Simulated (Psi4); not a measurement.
# CH5N (SMILES CN): CCSD/aug-cc-pVDZ

What is the vertical electron affinity of CH5N at CCSD/aug-cc-pVDZ? 

The results are computed with Psi4 1.11.

## (1) Starting point

CH5N has 7 atoms, charge 0, and is taken as a singlet. As SMILES, `CN`. Geometry: relaxed at PBE0-D4/def2-TZVP.

Bond lengths: C1–N2 1.453 Å, C1–H3 1.100 Å, C1–H4 1.092 Å, C1–H5 1.092 Å, N2–H6 1.012 Å, N2–H7 1.012 Å. Angles: C1–N2–H6 110.6°, C1–N2–H7 110.6°, N2–C1–H3 115.4°, N2–C1–H4 109.4°, N2–C1–H5 109.4°, H6–N2–H7 106.7°, H3–C1–H4 107.7°, H3–C1–H5 107.7°, H4–C1–H5 106.9°.

## (2) The energy at CCSD/aug-cc-pVDZ

File ch5n.json:

```json
{
 "schema_name": "qcschema_input",
 "schema_version": 1,
 "molecule": {
  "schema_name": "qcschema_molecule",
  "schema_version": 2,
  "symbols": ["C", "N", "H", "H", "H", "H", "H"],
  "geometry": [-0.89535224, -0.2615381, -0.5319579, 1.51480446, 0.73869394, 0.3221983, -1.8602464, -1.52387515, 0.80785792, -0.61831839, -1.30523383, -2.29129293, -2.17412991, 1.30258822, -0.95525656, 2.73632343, -0.68143524, 0.70581271, 1.29691904, 1.73061118, 1.94244948],
  "molecular_charge": 0,
  "molecular_multiplicity": 1,
  "fix_symmetry": "c1"
 },
 "driver": "energy",
 "model": {
  "method": "ccsd",
  "basis": "aug-cc-pVDZ"
 },
 "keywords": {
  "reference": "rhf",
  "puream": true,
  "e_convergence": 1e-09,
  "d_convergence": 1e-08,
  "scf_type": "pk",
  "num_frozen_docc": 2
 }
}
```

The run is started by

```sh
psi4 --qcschema ch5n.json -n 1 --memory 1600MB
```

stdout:

```text
[...]
  Running in c1 symmetry.
[...]
  Nuclear repulsion =   42.140878610050962
[...]
  Multiplicity = 1
[...]
  Nalpha       = 9
  Nbeta        = 9
[...]
    Number of basis functions: 91
[...]
   @RHF iter   1:   -95.11378616098241   -4.97839e-01   5.07631e-03 ADIIS/DIIS
[...]
   @RHF iter  11:   -95.23078903765695   -4.53326e-12   3.86644e-09 DIIS
[...]
    Orbital Energies [Eh]
    ---------------------
    Doubly Occupied:
       1A    -15.547681     2A    -11.248624     3A     -1.174315
       4A     -0.895525     5A     -0.663957     6A     -0.604210
       7A     -0.558048     8A     -0.514552     9A     -0.388832
[...]
  @RHF Final Energy:   -95.23078903765695
   => Energetics <=
    Nuclear Repulsion Energy =             42.1408786100509616
    One-Electron Energy =                -211.5518456006781207
    Two-Electron Energy =                  74.1801779529702259
    Total Energy =                        -95.2307890376569475
[...]
 Multipole Moments:
 ------------------------------------------------------------------------------------
     Multipole            Electronic (a.u.)      Nuclear  (a.u.)        Total (a.u.)
 ------------------------------------------------------------------------------------
 L = 1.  Multiply by 2.5417464519 to convert [e a0] to [Debye]
 Dipole X            :          0.9143022           -1.0956830           -0.1813808
 Dipole Y            :          0.4605731           -0.7749266           -0.3143535
 Dipole Z            :          0.1659904            0.2360721            0.4020626
 Magnitude           :                                                    0.5416377
[...]
      * MP2 total energy                      =  -95.573217889200137
[...]
      * CCSD total energy                     =  -95.602592392505727
[...]
```

The result, in JSON:

```text
{
 "driver": "energy",
 "model": {
  "method": "ccsd",
  "basis": "aug-cc-pVDZ"
 },
 "success": true,
 "return_result": -95.60259239250573,
 "properties": {
  "calcinfo_nbasis": 91,
  "calcinfo_nmo": 91,
  "calcinfo_nalpha": 9,
  "calcinfo_nbeta": 9,
  "calcinfo_natom": 7,
  "nuclear_repulsion_energy": 42.14087861005096,
  "return_energy": -95.60259239250573,
  "scf_one_electron_energy": -211.55184560067812,
  "scf_two_electron_energy": 74.18017795297023,
  "scf_dipole_moment": [-0.1813807786292777, -0.31435345257408476, 0.40206255487614245],
  "scf_total_energy": -95.23078903765695,
  "scf_iterations": 11,
  "mp2_same_spin_correlation_energy": -0.07802970373257972,
  "mp2_opposite_spin_correlation_energy": -0.2643991478103006,
  "mp2_singles_energy": -3.319228923155194e-26,
  "mp2_doubles_energy": -0.34242885154288033,
  "mp2_correlation_energy": -0.34242885154288033,
  "mp2_total_energy": -95.57321788920014,
  "ccsd_same_spin_correlation_energy": -0.07204868288906968,
  "ccsd_opposite_spin_correlation_energy": -0.29975467195939315,
  "ccsd_singles_energy": 0.0,
  "ccsd_doubles_energy": -0.37180335484846283,
  "ccsd_correlation_energy": -0.3718033548484629,
  "ccsd_total_energy": -95.60259239250573,
  "ccsd_iterations": 16
 }
}
```

Run time: 13 s. Hardware: 1 thread of Intel Xeon 6975P-C (Granite Rapids), shared host; peak memory 0.87 GiB.

## (3) The doublet anion

File calc.inp:

```
memory 1600 mb

molecule {
  -1 2
  C     -0.89535224    -0.26153810    -0.53195790
  N      1.51480446     0.73869394     0.32219830
  H     -1.86024640    -1.52387515     0.80785792
  H     -0.61831839    -1.30523383    -2.29129293
  H     -2.17412991     1.30258822    -0.95525656
  H      2.73632343    -0.68143524     0.70581271
  H      1.29691904     1.73061118     1.94244948
  units bohr
  symmetry c1
  no_reorient
  no_com
}

set basis aug-cc-pVDZ
set reference uhf
set puream true
set e_convergence 1e-09
set d_convergence 1e-08
set scf_type pk
set num_frozen_docc 2
set maxiter 100

e_tot, wfn = energy("ccsd", return_wfn=True)
print_variables()
```

The run is started by

```sh
psi4 -i calc.inp -o calc.out -n 1
```

calc.out:

```text
[...]
  Running in c1 symmetry.
[...]
  Nuclear repulsion =   42.140878610050962
[...]
  Multiplicity = 2
[...]
  Nalpha       = 10
  Nbeta        = 9
[...]
    Number of basis functions: 91
[...]
   @UHF iter   1:   -94.97350193500226   -3.57555e-01   6.07304e-03 DIIS/ADIIS
[...]
   @UHF iter  17:   -95.19538807898230   -2.09042e-11   9.46867e-09 DIIS
[...]
   @S^2 Observed:                7.501920553E-01
[...]
    Orbital Energies [Eh]
    ---------------------
    Alpha Occupied:
       1A    -15.407807     2A    -11.110537     3A     -1.035552
       4A     -0.759405     5A     -0.524621     6A     -0.466344
       7A     -0.420969     8A     -0.377308     9A     -0.249915
      10A      0.034858
    Alpha Virtual:
      11A      0.136219    12A      0.139146    13A      0.151340
      14A      0.179891    15A      0.222302    16A      0.262969
      17A      0.265293    18A      0.282748    19A      0.289751
      20A      0.311066    21A      0.325011    22A      0.400987
      23A      0.421335    24A      0.427241    25A      0.448171
[...]
  @UHF Final Energy:   -95.19538807898230
   => Energetics <=
    Nuclear Repulsion Energy =             42.1408786100509616
    One-Electron Energy =                -214.0111041845062516
    Two-Electron Energy =                  76.6748374954729712
    Total Energy =                        -95.1953880789823046
  UHF NO Occupations:
  HONO-2 :    8  A 1.9999791
  HONO-1 :    9  A 1.9999688
[...]
 Multipole Moments:
 ------------------------------------------------------------------------------------
     Multipole            Electronic (a.u.)      Nuclear  (a.u.)        Total (a.u.)
 ------------------------------------------------------------------------------------
 L = 1.  Multiply by 2.5417464519 to convert [e a0] to [Debye]
 Dipole X            :         -4.7404801            4.6120655           -0.1284146
 Dipole Y            :         -2.5233053            3.1242842            0.6009788
 Dipole Z            :         -0.5947373           -0.7267887           -1.3215260
 Magnitude           :                                                    1.4574282
[...]
      * MP2 total energy                      =  -95.544256929623089
[...]
      * CCSD total energy                     =  -95.574207051659229
[...]
```

It took 42 s on 1 thread of Intel Xeon 6975P-C (Granite Rapids), shared host; peak memory 0.89 GiB.

## (4) Summary of results

Level: CCSD/aug-cc-pVDZ, 2 core orbitals frozen.

| quantity | value |
| --- | --- |
| singlet CH5N: total energy | -95.60259 Eh |
| singlet CH5N: HOMO energy (Hartree–Fock orbitals) | -10.58 eV |
| singlet CH5N: LUMO energy (Hartree–Fock orbitals) | 0.98 eV |
| singlet CH5N: HOMO–LUMO gap (Hartree–Fock orbitals) | 11.56 eV |
| singlet CH5N: correlation energy (2 core orbitals frozen) | -371.8 mEh |
| singlet CH5N: T1 diagnostic | 0.009 |
| doublet anion: total energy | -95.57421 Eh |
| doublet anion: HOMO energy (Hartree–Fock orbitals) (highest over α and β) | 0.95 eV |
| doublet anion: LUMO energy (Hartree–Fock orbitals) (lowest over α and β) | 3.71 eV |
| doublet anion: correlation energy (2 core orbitals frozen) | -378.8 mEh |
| doublet anion: ⟨S²⟩ of the reference determinant | 0.750 |
| doublet anion: T1 diagnostic | 0.028 |
| vertical electron affinity (to the doublet anion) | -0.772 eV |

The anion lies 0.77 eV (17.8 kcal/mol) above the neutral: the electron isn't bound at this level, and such a value depends on the basis. The HOMO (doublet anion) lies at positive energy, 0.95 eV: the electron is unbound at this level or held by a compact basis; values depend on the basis.
